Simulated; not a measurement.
**Strength of the C–H bond: C3H5F → C3H4F + H**

Species: C3H5F (allyl fluoride) `C=CCF`, singlet; C3H4F `[H]/[C]=C/CF`, doublet; H atom, doublet. 

Shapes, held fixed at every level: PBE0-D4/def2-TZVP. Flexible molecules stand in one conformer, not always the lowest. Programs: an electronic-structure code. Electronic energies: no zero-point or thermal term.

| level | kind | ΔE (kJ/mol) | core time (sum over the molecules) |
| --- | --- | --- | --- |
| HF/def2-TZVPP | Hartree–Fock | +380.9 | – |
| PBE-D4/def2-TZVPP | GGA | +480.1 | 11 s |
| r2SCAN-D4/def2-TZVPP | meta-GGA | +474.2 | 20 s |
| B3LYP-D4/def2-TZVPP | global hybrid | +490.0 | 17 s |
| wB97M-V/def2-TZVPP | range-separated hybrid | +497.3 | 49 s |
| wB97X-V/def2-TZVPP | range-separated hybrid | +494.9 | 34 s |
| B2PLYP/def2-TZVPP | double hybrid | +490.5 | 24 s |

B2PLYP/def2-TZVPP gives ΔE = +490.5 kJ/mol; the levels span +380.9 to +497.3. The median of the levels is +490.0. Hartree–Fock misses the correlation of the pair that is broken and comes out low. No measured value is set beside it here. Spin contamination: C3H4F (⟨S²⟩ up to 0.93). Open shells run unrestricted unless RO is named. Core time is wall time times threads, on shared x86 and Arm servers, and rough.

Run times: 22 timed runs behind this (inputs of 8 to 11 atoms) needed 1.5 s to 7 min of wall time each (median 6 s), on 1 to 4 threads of various AMD EPYC and Intel Xeon processors (where recorded), plus one NVIDIA H100 GPU for one of the runs. Some hosts and some GPUs were shared, and the program was a development build.
